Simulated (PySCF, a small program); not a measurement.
Ways to converge the cycle: SCF convergence aids in the sto-3g basis, for LiF, spin multiplicity 1. Computed by a small program with PySCF. RHF with one setting changed at a time; a run stops when the energy changes by less than 1e-09 hartree and the error matrix is below 1e-5. The start is the core Hamiltonian. Damping d keeps d of the old density; a shift (hartree) raises the virtual levels; DIIS n extrapolates F over n matrices.

Geometry (angstrom):
```
atom       x       y       z
Li    0.0000  0.0000  0.0000
F     0.0000  0.0000  2.5210
```

lowest restricted solution found by these runs and by PySCF = -105.221032 hartree

Largest element of the error matrix X^T (FDS - SDF) X:
```
iteration    plain  damping 0.3  damping 0.6  shift 0.4   DIIS 3   DIIS 8
1          2.2e-01      2.2e-01      2.2e-01    2.2e-01  2.2e-01  2.2e-01
2          2.2e+00      1.0e+00      2.9e-01    1.9e-01  2.2e+00  2.2e+00
3          1.8e-01      1.1e-01      9.8e-02    9.5e-02  1.1e-01  1.1e-01
4          2.3e+00      1.4e-01      1.0e-01    4.1e-02  1.1e-01  1.1e-01
5          1.7e-01      8.9e-02      1.1e-01    3.4e-02  9.6e-02  9.7e-02
6          2.3e+00      4.4e-02      1.1e-01    3.0e-02  1.3e-02  2.5e-01
8          2.3e+00      2.4e-02      6.9e-02    2.2e-02  2.2e-03  1.5e-02
10         2.3e+00      1.5e-02      4.1e-02    1.6e-02  2.6e-04  3.2e-03
14         2.3e+00      4.7e-03      1.9e-02    7.5e-03  3.3e-06  2.1e-07
20         2.3e+00      5.8e-04      7.5e-03    2.2e-03        -        -
30         2.3e+00      1.7e-05      1.3e-03    3.0e-04        -        -
45         1.7e-01            -      7.9e-05    1.7e-05        -        -
60         2.3e+00            -            -          -        -        -
```

How each run ends:
```
run          iterations  E (hartree)                                           state
plain               >60   -96.415764  has stopped falling: swings between two states
damping 0.3          33  -105.221032                                    lowest found
damping 0.6          57  -105.221032                                    lowest found
shift 0.4            48  -105.221032                                    lowest found
DIIS 3               14  -105.221032                                    lowest found
DIIS 8               14  -105.221032                                    lowest found
```

What does the comparison show, and why?

5 of 6 runs reach the lowest restricted solution found, in 14 to 57 iterations (fastest: DIIS 3, DIIS 8). Not converged: plain. Plain steps overshoot here, and damping or a shift shortens them enough to converge. DIIS 3 and DIIS 8 gain by cancelling the error over several earlier matrices, much as a quasi-Newton step does. The restricted reference is unstable here: a spin-polarised solution lies 0.0953 hartree lower (PySCF), so results built on it describe a poor reference.

Run time: one of the runs behind this, made with a small program (2 atoms in its input), took 0.73 s on one thread of Intel Xeon at 2.6 GHz. The host was shared with other jobs, which can slow a run.
